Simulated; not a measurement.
# C2H6FS: the cost of one run

Program: an electronic-structure code, Gaussian basis. Level of theory: PBE0-D4, def2-SVPD first, then def2-TZVPD. These are calculated values, not measurements.

76 further runs of the same task are left out: 76 set aside as unsound or not needed. Runs told in other sessions of the task aren't counted.

**1. The starting structure**

The guess: 10 atoms, charge -1, spin multiplicity 1.

Atoms are counted from 1 here; the program's logs count them from 0.

Bond lengths: C2–C3 1.369 Å, C2–H6 1.078 Å, C2–H7 1.078 Å, C3–H8 1.081 Å, C3–H9 1.081 Å, H4–S5 1.456 Å, S5–H10 1.321 Å. Angles: C3–C2–H6 120.3°, C3–C2–H7 120.3°, H6–C2–H7 116.0°, C2–C3–H8 120.1°, C2–C3–H9 120.1°, H8–C3–H9 116.2°, H4–S5–H10 85.0°.

As a file:

```xyz
10
C2H6FS
F    -1.2672   -0.5518    1.2508
C     0.6053   -0.7665    0.6904
C     0.9516   -0.0164   -0.4018
H    -0.3607    0.8058   -0.8475
S    -1.5979    1.5024   -1.1690
H     0.3843   -1.8161    0.5821
H     0.8716   -0.4389    1.6823
H     1.5000    0.9064   -0.2742
H     1.0102   -0.4756   -1.3786
H    -2.0972    0.8507   -0.1346
```

Distances that are to change: H4–S5 1.46 Å, F1–C2 1.97 Å, C3–H4 1.61 Å.

**2. Relaxing the guess with the reacting distances held**

hold/in.yaml

```yaml
crystal:
  periodic: [false, false, false]
  atoms:
    - {symbol: F, position_ang: [-1.267200, -0.551800, 1.250800]}
    - {symbol: C, position_ang: [0.605300, -0.766500, 0.690400]}
    - {symbol: C, position_ang: [0.951600, -0.016400, -0.401800]}
    - {symbol: H, position_ang: [-0.360700, 0.805800, -0.847500]}
    - {symbol: S, position_ang: [-1.597900, 1.502400, -1.169000]}
    - {symbol: H, position_ang: [0.384300, -1.816100, 0.582100]}
    - {symbol: H, position_ang: [0.871600, -0.438900, 1.682300]}
    - {symbol: H, position_ang: [1.500000, 0.906400, -0.274200]}
    - {symbol: H, position_ang: [1.010200, -0.475600, -1.378600]}
    - {symbol: H, position_ang: [-2.097200, 0.850700, -0.134600]}
basis:
  gaussian: {orbitals: def2-SVPD}
total_charge: -1
hamiltonian: {xc: pbe0, dispersion: d4}
relax: {f_tol: 0.04, max_steps: 150, escape_saddle: false, constraints: [{distance: [3, 4]}, {distance: [0, 1]}, {distance: [2, 3]}]}
```

The run is started by

```bash
> dft run in.yaml --threads 4 --pin off --events-out ev --progress --plain --max-ram 9574MiB
```

**Question.** How long does this run take on 4 threads of Oxide Virtual Turin-like, shared host?

About 15 s.
